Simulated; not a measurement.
Molecular dynamics of CH4NSi

input.yaml

```yaml
crystal:
  periodic: [false, false, false]
  atoms:
    - { symbol: C, position_ang: [-0.630369, 0.015875, -0.723893] }
    - { symbol: "N", position_ang: [-1.111328, -0.373766, 0.547674] }
    - { symbol: Si, position_ang: [0.585504, 0.079199, 0.702122] }
    - { symbol: H, position_ang: [-0.184179, -0.764085, -1.379852] }
    - { symbol: H, position_ang: [-1.214319, 0.748075, -1.303357] }
    - { symbol: H, position_ang: [1.675496, -0.916337, 0.54539] }
    - { symbol: H, position_ang: [0.879195, 1.21104, 1.611915] }
magnetization:
  spin_polarized: true
  initial_magnetization: 1
basis:
  gaussian: { orbitals: def2-SVP }
hamiltonian:
  xc: pbe0
  dispersion: d4
md:
  timestep: 0.5
  n_steps: 144
  ensemble: nve
  temperature: 300.0
  initial_velocities: maxwell_boltzmann
  seed: 400939
  masses: [{ species: H, mass: 2.014 }]
```

Launched with:

```bash
$ dft run input.yaml --threads 1 --pin off --max-ram 2048MiB --backend cpu --events-out ev --progress --plain --runs-dir out
```

It starts from a relaxed structure.

Output, in part (one step line in 3, the closing report, with atoms numbered from 0):

```
md step     0: t =     0.00 fs  T =   300.0 K  F+E_penalty+E_count = -10455.93918743 eV  E_kin = 0.193890 eV  conserved = -10455.74529743 eV  (43 SCF iters)
md step     3: t =     1.50 fs  T =   275.4 K  F+E_penalty+E_count = -10455.92317284 eV  E_kin = 0.177990 eV  conserved = -10455.74518259 eV  (33 SCF iters)
md step     6: t =     3.00 fs  T =   223.0 K  F+E_penalty+E_count = -10455.88913769 eV  E_kin = 0.144152 eV  conserved = -10455.74498607 eV  (33 SCF iters)
md step     9: t =     4.50 fs  T =   181.3 K  F+E_penalty+E_count = -10455.86212353 eV  E_kin = 0.117188 eV  conserved = -10455.74493544 eV  (33 SCF iters)
md step    12: t =     6.00 fs  T =   161.6 K  F+E_penalty+E_count = -10455.84946846 eV  E_kin = 0.104446 eV  conserved = -10455.74502202 eV  (33 SCF iters)
md step    15: t =     7.50 fs  T =   148.3 K  F+E_penalty+E_count = -10455.84089186 eV  E_kin = 0.095820 eV  conserved = -10455.74507195 eV  (34 SCF iters)
md step    18: t =     9.00 fs  T =   131.0 K  F+E_penalty+E_count = -10455.82972138 eV  E_kin = 0.084695 eV  conserved = -10455.74502670 eV  (32 SCF iters)
md step    21: t =    10.50 fs  T =   117.8 K  F+E_penalty+E_count = -10455.82111924 eV  E_kin = 0.076145 eV  conserved = -10455.74497439 eV  (33 SCF iters)
md step    24: t =    12.00 fs  T =   118.1 K  F+E_penalty+E_count = -10455.82133579 eV  E_kin = 0.076334 eV  conserved = -10455.74500196 eV  (34 SCF iters)
md step    27: t =    13.50 fs  T =   126.7 K  F+E_penalty+E_count = -10455.82694682 eV  E_kin = 0.081879 eV  conserved = -10455.74506826 eV  (33 SCF iters)
md step    30: t =    15.00 fs  T =   131.4 K  F+E_penalty+E_count = -10455.82999519 eV  E_kin = 0.084932 eV  conserved = -10455.74506306 eV  (35 SCF iters)
md step    33: t =    16.50 fs  T =   133.7 K  F+E_penalty+E_count = -10455.83138550 eV  E_kin = 0.086394 eV  conserved = -10455.74499109 eV  (34 SCF iters)
md step    36: t =    18.00 fs  T =   146.4 K  F+E_penalty+E_count = -10455.83961783 eV  E_kin = 0.094620 eV  conserved = -10455.74499771 eV  (34 SCF iters)
md step    39: t =    19.50 fs  T =   167.5 K  F+E_penalty+E_count = -10455.85338070 eV  E_kin = 0.108270 eV  conserved = -10455.74511098 eV  (34 SCF iters)
md step    42: t =    21.00 fs  T =   175.5 K  F+E_penalty+E_count = -10455.85857065 eV  E_kin = 0.113404 eV  conserved = -10455.74516711 eV  (34 SCF iters)
md step    45: t =    22.50 fs  T =   159.8 K  F+E_penalty+E_count = -10455.84833013 eV  E_kin = 0.103256 eV  conserved = -10455.74507376 eV  (35 SCF iters)
md step    48: t =    24.00 fs  T =   139.1 K  F+E_penalty+E_count = -10455.83485967 eV  E_kin = 0.089928 eV  conserved = -10455.74493180 eV  (35 SCF iters)
md step    51: t =    25.50 fs  T =   141.7 K  F+E_penalty+E_count = -10455.83651136 eV  E_kin = 0.091603 eV  conserved = -10455.74490875 eV  (36 SCF iters)
md step    54: t =    27.00 fs  T =   171.7 K  F+E_penalty+E_count = -10455.85598703 eV  E_kin = 0.110939 eV  conserved = -10455.74504836 eV  (34 SCF iters)
md step    57: t =    28.50 fs  T =   201.1 K  F+E_penalty+E_count = -10455.87517171 eV  E_kin = 0.129978 eV  conserved = -10455.74519381 eV  (34 SCF iters)
md step    60: t =    30.00 fs  T =   201.7 K  F+E_penalty+E_count = -10455.87551452 eV  E_kin = 0.130346 eV  conserved = -10455.74516824 eV  (35 SCF iters)
md step    63: t =    31.50 fs  T =   177.8 K  F+E_penalty+E_count = -10455.85992667 eV  E_kin = 0.114895 eV  conserved = -10455.74503185 eV  (34 SCF iters)
md step    66: t =    33.00 fs  T =   155.1 K  F+E_penalty+E_count = -10455.84520033 eV  E_kin = 0.100212 eV  conserved = -10455.74498817 eV  (34 SCF iters)
md step    69: t =    34.50 fs  T =   143.3 K  F+E_penalty+E_count = -10455.83766709 eV  E_kin = 0.092631 eV  conserved = -10455.74503616 eV  (32 SCF iters)
md step    72: t =    36.00 fs  T =   135.0 K  F+E_penalty+E_count = -10455.83225620 eV  E_kin = 0.087223 eV  conserved = -10455.74503331 eV  (34 SCF iters)
md step    75: t =    37.50 fs  T =   130.7 K  F+E_penalty+E_count = -10455.82942344 eV  E_kin = 0.084456 eV  conserved = -10455.74496729 eV  (33 SCF iters)
md step    78: t =    39.00 fs  T =   142.6 K  F+E_penalty+E_count = -10455.83709594 eV  E_kin = 0.092144 eV  conserved = -10455.74495213 eV  (32 SCF iters)
md step    81: t =    40.50 fs  T =   172.6 K  F+E_penalty+E_count = -10455.85658303 eV  E_kin = 0.111532 eV  conserved = -10455.74505133 eV  (32 SCF iters)
md step    84: t =    42.00 fs  T =   200.8 K  F+E_penalty+E_count = -10455.87494481 eV  E_kin = 0.129779 eV  conserved = -10455.74516545 eV  (32 SCF iters)
md step    87: t =    43.50 fs  T =   205.7 K  F+E_penalty+E_count = -10455.87807518 eV  E_kin = 0.132940 eV  conserved = -10455.74513507 eV  (32 SCF iters)
md step    90: t =    45.00 fs  T =   194.2 K  F+E_penalty+E_count = -10455.87047559 eV  E_kin = 0.125493 eV  conserved = -10455.74498297 eV  (34 SCF iters)
md step    93: t =    46.50 fs  T =   195.4 K  F+E_penalty+E_count = -10455.87124495 eV  E_kin = 0.126305 eV  conserved = -10455.74494042 eV  (34 SCF iters)
md step    96: t =    48.00 fs  T =   217.3 K  F+E_penalty+E_count = -10455.88552476 eV  E_kin = 0.140439 eV  conserved = -10455.74508580 eV  (34 SCF iters)
md step    99: t =    49.50 fs  T =   231.8 K  F+E_penalty+E_count = -10455.89500991 eV  E_kin = 0.149802 eV  conserved = -10455.74520777 eV  (35 SCF iters)
md step   102: t =    51.00 fs  T =   214.0 K  F+E_penalty+E_count = -10455.88348225 eV  E_kin = 0.138326 eV  conserved = -10455.74515671 eV  (35 SCF iters)
md step   105: t =    52.50 fs  T =   172.8 K  F+E_penalty+E_count = -10455.85668114 eV  E_kin = 0.111672 eV  conserved = -10455.74500904 eV  (34 SCF iters)
md step   108: t =    54.00 fs  T =   137.3 K  F+E_penalty+E_count = -10455.83366015 eV  E_kin = 0.088743 eV  conserved = -10455.74491700 eV  (35 SCF iters)
md step   111: t =    55.50 fs  T =   126.7 K  F+E_penalty+E_count = -10455.82682833 eV  E_kin = 0.081882 eV  conserved = -10455.74494665 eV  (33 SCF iters)
md step   114: t =    57.00 fs  T =   135.7 K  F+E_penalty+E_count = -10455.83275747 eV  E_kin = 0.087726 eV  conserved = -10455.74503125 eV  (33 SCF iters)
md step   117: t =    58.50 fs  T =   148.0 K  F+E_penalty+E_count = -10455.84070764 eV  E_kin = 0.095647 eV  conserved = -10455.74506049 eV  (33 SCF iters)
md step   120: t =    60.00 fs  T =   157.0 K  F+E_penalty+E_count = -10455.84647601 eV  E_kin = 0.101440 eV  conserved = -10455.74503647 eV  (35 SCF iters)
md step   123: t =    61.50 fs  T =   165.7 K  F+E_penalty+E_count = -10455.85214533 eV  E_kin = 0.107082 eV  conserved = -10455.74506296 eV  (34 SCF iters)
md step   126: t =    63.00 fs  T =   169.1 K  F+E_penalty+E_count = -10455.85438585 eV  E_kin = 0.109263 eV  conserved = -10455.74512289 eV  (33 SCF iters)
md step   129: t =    64.50 fs  T =   157.0 K  F+E_penalty+E_count = -10455.84657824 eV  E_kin = 0.101485 eV  conserved = -10455.74509360 eV  (34 SCF iters)
md step   132: t =    66.00 fs  T =   136.2 K  F+E_penalty+E_count = -10455.83303294 eV  E_kin = 0.088050 eV  conserved = -10455.74498317 eV  (34 SCF iters)
md step   135: t =    67.50 fs  T =   128.7 K  F+E_penalty+E_count = -10455.82810299 eV  E_kin = 0.083181 eV  conserved = -10455.74492198 eV  (34 SCF iters)
md step   138: t =    69.00 fs  T =   146.7 K  F+E_penalty+E_count = -10455.83977917 eV  E_kin = 0.094795 eV  conserved = -10455.74498404 eV  (34 SCF iters)
md step   141: t =    70.50 fs  T =   177.6 K  F+E_penalty+E_count = -10455.85988875 eV  E_kin = 0.114782 eV  conserved = -10455.74510666 eV  (34 SCF iters)
md step   144: t =    72.00 fs  T =   196.7 K  F+E_penalty+E_count = -10455.87230406 eV  E_kin = 0.127149 eV  conserved = -10455.74515501 eV  (49 SCF iters)
Total energy: -10455.87232667 eV, -384.2462207603 hartree
Atom 0 at    -0.586078     0.018367    -0.749051 Å, force    -0.191945    -0.207134     1.163194 eV/Å
Atom 1 at    -1.112723    -0.484787     0.528593 Å, force     0.481040     0.270601    -0.271786 eV/Å
Atom 2 at     0.588470     0.092326     0.712057 Å, force    -0.186030    -0.450468    -0.755810 eV/Å
Atom 3 at    -0.740786    -0.698883    -1.575621 Å, force     0.221839     0.348186    -0.044455 eV/Å
Atom 4 at    -0.910730     1.056487    -0.965213 Å, force    -0.019961    -0.139586    -0.222782 eV/Å
Atom 5 at     1.640090    -0.956153     0.918629 Å, force    -0.264599     0.240115     0.150578 eV/Å
Atom 6 at     0.871822     1.451459     1.240502 Å, force    -0.040344    -0.061713    -0.018940 eV/Å
Dipole moment:     0.329255     0.236857    -0.108033 e Å
```

The run went to its last step. The conserved energy stayed within 0.057 meV per atom of its start (net change 0.02 meV per atom), so the integration is sound. The temperature averaged 0.56 of the 300 K drawn at the start: a run that starts near a minimum puts about half its kinetic energy into the potential. A run of 0.072 ps of so small a system gives no equilibrium averages.

The same pairs are bonded in the first frame and the last. Pairs count as bonded within 1.25 times the sum of covalent radii (0.12 Å more for H–H).

Last frame:

```xyz
7
Properties=species:S:1:pos:R:3
C -0.586 0.018 -0.749
N -1.113 -0.485 0.529
Si 0.589 0.092 0.712
H -0.741 -0.699 -1.576
H -0.911 1.056 -0.965
H 1.640 -0.956 0.919
H 0.872 1.452 1.240
```

Time of the run: 16 min on 1 thread of AMD EPYC (Zen 3) (shared host), peak memory 0.16 GiB.
